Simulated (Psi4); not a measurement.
# [SF3]+ (SMILES F[S+](F)F) at wB97M-V/6-311+G(d,p)

What is the vertical ionisation energy of [SF3]+ at wB97M-V/6-311+G**? 

The results are computed with Psi4 1.11.

4 further runs of the same task are left out: 4 that didn't finish.

## Step 1: Starting point

[SF3]+: 4 atoms, total charge +1, spin state singlet. As SMILES, `F[S+](F)F`. The shape is that of a PBE0-D4/def2-TZVP optimisation.

Bond lengths: F1–S2 1.503 Å, S2–F3 1.503 Å, S2–F4 1.503 Å. Angles: F1–S2–F3 99.6°, F1–S2–F4 99.6°, F3–S2–F4 99.6°.

## Step 2: The energy at wB97M-V/6-311+G(d,p)

input.in reads:

```
memory 2200 MB

molecule molecule1 {
  1 1
  F      0.623020     0.191030     1.167760
  S      0.432770    -0.058560    -0.301740
  F     -0.545420    -1.197460    -0.238600
  F     -0.510370     1.064990    -0.627420
  symmetry c1
}

set puream true
set e_convergence 1e-09
set d_convergence 1e-08
set scf_type pk
set dft_radial_points 99
set dft_spherical_points 590

E, wfn = energy('wb97m-v/6-311+G**', return_wfn=True)
```

Command:

```sh
$ psi4 -n 1 input.in input.out
```

input.out:

```text
[...]
  Running in c1 symmetry.
[...]
  Nuclear repulsion =  208.144192226354278
[...]
  Multiplicity = 1
[...]
  Nalpha       = 21
  Nbeta        = 21
[...]
    Number of basis functions: 96
[...]
   @RKS iter   1:  -697.15447707094063    8.12174e-01   6.40637e-03 ADIIS/DIIS
[...]
   @RKS iter  11:  -697.29579650780397   -4.32010e-12   3.02723e-09 DIIS
[...]
    Orbital Energies [Eh]
    ---------------------
    Doubly Occupied:
       1A    -89.787564     2A    -25.286608     3A    -25.286606
       4A    -25.286597     5A     -8.697376     6A     -6.607430
       7A     -6.607430     8A     -6.598393     9A     -1.818843
      10A     -1.728260    11A     -1.728258    12A     -1.213367
      13A     -1.044954    14A     -1.044953    15A     -1.017686
      16A     -0.936649    17A     -0.936648    18A     -0.888960
      19A     -0.888959    20A     -0.869668    21A     -0.798495
[...]
  @RKS Final Energy:  -697.29579650780397
   => Energetics <=
    Nuclear Repulsion Energy =            208.1441922263542779
    One-Electron Energy =               -1365.8435316814225189
    Two-Electron Energy =                 503.1321447319753588
    DFT Exchange-Correlation Energy =     -42.9038624280727987
    Empirical Dispersion Energy =           0.0000000000000000
    VV10 Nonlocal Energy =                  0.1752606433616673
    Total Energy =                       -697.2957965078039706
[...]
 Multipole Moments:
 ------------------------------------------------------------------------------------
     Multipole            Electronic (a.u.)      Nuclear  (a.u.)        Total (a.u.)
 ------------------------------------------------------------------------------------
 L = 1.  Multiply by 2.5417464519 to convert [e a0] to [Debye]
 Dipole X            :          0.0739754            0.5966121            0.6705875
 Dipole Y            :         -0.0100163           -0.0807302           -0.0907465
 Dipole Z            :         -0.0515690           -0.4159756           -0.4675445
 Magnitude           :                                                    0.8225086
[...]
```


## Step 3: Doublet [SF3]2+

f3s.json reads:

```json
{
  "schema_name": "qcschema_input",
  "schema_version": 1,
  "molecule": {
    "schema_name": "qcschema_molecule",
    "schema_version": 2,
    "symbols": ["F", "S", "F", "F"],
    "geometry": [1.17733717, 0.36099438, 2.20674658, 0.81781677, -0.11066236, -0.57020596, -1.03069442, -2.26287145, -0.45088865, -0.96445952, 2.01253943, -1.18565197],
    "molecular_charge": 2,
    "molecular_multiplicity": 2,
    "fix_symmetry": "c1"
  },
  "driver": "energy",
  "model": {
    "method": "wb97m-v",
    "basis": "6-311+G**"
  },
  "keywords": {
    "reference": "uks",
    "puream": true,
    "e_convergence": 1e-09,
    "d_convergence": 1e-08,
    "scf_type": "pk",
    "dft_radial_points": 99,
    "dft_spherical_points": 590,
    "maxiter": 100
  }
}
```

Command:

```sh
$ psi4 --qcschema f3s.json -n 1 --memory 2200MB
```

stdout:

```text
[...]
  Running in c1 symmetry.
[...]
  Nuclear repulsion =  208.144192277426129
[...]
  Multiplicity = 2
[...]
  Nalpha       = 21
  Nbeta        = 20
[...]
    Number of basis functions: 96
[...]
   @UKS iter   1:  -696.21866133661229    1.74799e+00   7.56118e-03 ADIIS/DIIS
[...]
   @UKS iter  13:  -696.46949897403579   -9.89075e-12   6.54248e-09 DIIS
[...]
   @S^2 Observed:                7.575467654E-01
[...]
    Orbital Energies [Eh]
    ---------------------
    Alpha Occupied:
       1A    -90.178364     2A    -25.637663     3A    -25.637662
       4A    -25.637653     5A     -9.080130     6A     -6.990514
       7A     -6.988758     8A     -6.988758     9A     -2.152166
      10A     -2.061005    11A     -2.061004    12A     -1.551874
      13A     -1.372099    14A     -1.372098    15A     -1.351089
      16A     -1.260515    17A     -1.260513    18A     -1.210544
      19A     -1.210543    20A     -1.189126    21A     -1.161858
    Alpha Virtual:
      22A     -0.591183    23A     -0.591182    24A     -0.464832
      25A     -0.334169    26A     -0.270161    27A     -0.262807
[...]
  @UKS Final Energy:  -696.46949897403579
   => Energetics <=
    Nuclear Repulsion Energy =            208.1441922774261286
    One-Electron Energy =               -1351.2389547842817592
    Two-Electron Energy =                 489.0700193278920551
    DFT Exchange-Correlation Energy =     -42.6170540841599390
    Empirical Dispersion Energy =           0.0000000000000000
    VV10 Nonlocal Energy =                  0.1722982890877577
    Total Energy =                       -696.4694989740357869
[...]
 Multipole Moments:
 ------------------------------------------------------------------------------------
     Multipole            Electronic (a.u.)      Nuclear  (a.u.)        Total (a.u.)
 ------------------------------------------------------------------------------------
 L = 1.  Multiply by 2.5417464519 to convert [e a0] to [Debye]
 Dipole X            :          0.3614209            0.5966121            0.9580330
 Dipole Y            :         -0.0489077           -0.0807302           -0.1296379
 Dipole Z            :         -0.2519965           -0.4159756           -0.6679721
 Magnitude           :                                                    1.1750829
[...]
```

The result, in JSON:

```text
{
 "driver": "energy",
 "model": {
  "method": "wb97m-v",
  "basis": "6-311+G**"
 },
 "success": true,
 "return_result": -696.4694989740358,
 "properties": {
  "calcinfo_nbasis": 96,
  "calcinfo_nmo": 96,
  "calcinfo_nalpha": 21,
  "calcinfo_nbeta": 20,
  "calcinfo_natom": 4,
  "nuclear_repulsion_energy": 208.14419227742613,
  "return_energy": -696.4694989740358,
  "scf_one_electron_energy": -1351.2389547842818,
  "scf_two_electron_energy": 489.07001932789206,
  "scf_vv10_energy": 0.1722982890877577,
  "scf_xc_energy": -42.61705408415994,
  "scf_dipole_moment": [0.958032986281929, -0.1296379016551491, -0.6679721088045424],
  "scf_total_energy": -696.4694989740358,
  "scf_iterations": 13
 }
}
```


## Step 4: Summary of results

At wB97M-V/6-311+G**:

```
                                            quantity          value
                        singlet [SF3]+: total energy  -697.29580 Eh
                         singlet [SF3]+: HOMO energy      -21.73 eV
                         singlet [SF3]+: LUMO energy       -6.92 eV
                       singlet [SF3]+: HOMO–LUMO gap       14.81 eV
                       doublet [SF3]2+: total energy  -696.46950 Eh
 doublet [SF3]2+: HOMO energy (highest over α and β)      -31.62 eV
  doublet [SF3]2+: LUMO energy (lowest over α and β)      -23.20 eV
                               doublet [SF3]2+: ⟨S²⟩          0.758
vertical ionisation energy (to the doublet dication)      22.485 eV
```

**Reading.** The vertical ionisation energy comes to 22.48 eV (519 kcal/mol). The negative HOMO energy of the first species, 21.73 eV, lies 0.76 eV below that difference.

Cost: of two timed runs behind this (inputs of 4 atoms), the shorter took 40 s of wall time and the longer 55 s, on one thread of Intel Xeon Platinum 8488C (Sapphire Rapids). The hosts were shared with other jobs, which can slow a run.
